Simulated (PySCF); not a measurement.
Predicted microwave data (PBE0-D3(BJ)/def2-SVP geometry optimisation, gas phase in PySCF 2.14.0) for one isomer of C3H3NO:

| Property | Result |
| --- | --- |
| Rotational constants | A = 10184, B = 9763, C = 4985 MHz |
| Dipole components | \|μa\| = 1.44 D, \|μb\| = 0.61 D, \|μc\| = 0.00 D |
| Inertial defect | 0.00 u·Å² |
| κ | 0.84 |

Problem. Which structure is it? (One computed conformer of each.)
A. propiolamide, `C#CC(N)=O`
B. `c1cocn1`
C. `CC(=O)C#N` (acetyl cyanide)
D. `[CH2:1]=[CH:2][N:3]=[C:4]=[O:5]` with C1–C2–N3–C4 0°
E. `[N:1]#[C:2][CH2:3][CH:4]=[O:5]` with C2–C3–C4–O5 -161°

Solution. B. It is c1cocn1, an asymmetric top, point group Cs. The candidates at the same level (rigid rotor, commonest isotopes):

```
   SMILES  A (MHz)  B (MHz)  C (MHz)  μa (D)  μb (D)  μc (D)  Δ (u·Å²)  point group                        rotor
  c1cocn1    10184     9763     4985    1.44    0.61    0.00      0.00           Cs               asymmetric top
 C=CN=C=O    25240     2817     2534    2.15    0.09    0.00      0.00           Cs  near-prolate asymmetric top
  N#CCC=O    29047     2537     2388    1.13    1.26    0.73     -4.92           C1  near-prolate asymmetric top
CC(=O)C#N    10254     4154     3012    2.34    2.43    0.00     -3.16           Cs               asymmetric top
C#CC(N)=O    11459     4118     3029    0.93    3.77    0.00      0.00           Cs               asymmetric top
```

`C#CC(N)=O` has B 58 % too low; `CC(=O)C#N` has B 57 % too low; `N#CCC=O` has A 185 % too high; `C=CN=C=O` has A 148 % too high. In the right answer the mirror of this Cs structure is the ab plane, so μc vanishes by symmetry. No structure here is proved a minimum.

Cost: 5 timed runs behind this (PBE0-D3(BJ)/def2-SVP geometry optimisation; inputs of 8 atoms) took 6.4 to 29 s of wall time each (median 20 s), on one thread of various AMD EPYC, Arm Neoverse and Intel Xeon processors. The hosts were shared, so the times are rough.
